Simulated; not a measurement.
B3LYP has the VWN-RPA correlation part, as in Gaussian. 

H18N6Zn (charge +2) (charge 2, multiplicity 1)

Computed with B3LYP-D3(BJ)/def2-TZVP // PBE-D3(BJ)/def2-SVP.

```json
{
 "HOMO": "-15.58 eV",
 "LUMO": "-7.98 eV",
 "HOMO–LUMO gap": "7.60 eV",
 "vertical ionisation energy (Delta-SCF)": "17.53 eV",
 "vertical electron affinity (Delta-SCF)": "6.57 eV",
 "charge on the central atom (Mulliken)": "0.76 e",
 "total_energy": "-57649.84 eV",
 "cost": "roughly 8 core-minutes"
}
```

```xyz
25

Zn    -0.0001    -0.0001    -0.0001
N      2.2417    -0.0507     0.0538
H      2.6892     0.8380     0.3307
H      2.6228    -0.7418     0.7201
H      2.6978    -0.2914    -0.8411
N      0.0608     2.2416    -0.0454
H      0.3435     2.6859     0.8431
H      0.7251     2.6221    -0.7388
H     -0.8337     2.7013    -0.2806
N     -0.0448     0.0551     2.2417
H      0.8463     0.3276     2.6871
H     -0.7317     0.7250     2.6240
H     -0.2890    -0.8384     2.6987
N     -2.2425    -0.0386     0.0357
H     -2.6940     0.8602     0.2705
H     -2.6862    -0.3155    -0.8549
H     -2.6323    -0.6999     0.7267
N      0.0299    -2.2424    -0.0437
H      0.2649    -2.6964     0.8537
H     -0.8622    -2.6833    -0.3203
H      0.7189    -2.6325    -0.7070
N     -0.0453     0.0348    -2.2423
H      0.8531     0.2652    -2.6968
H     -0.3277    -0.8548    -2.6847
H     -0.7047     0.7286    -2.6304
```
Charge +2, spin multiplicity 1.
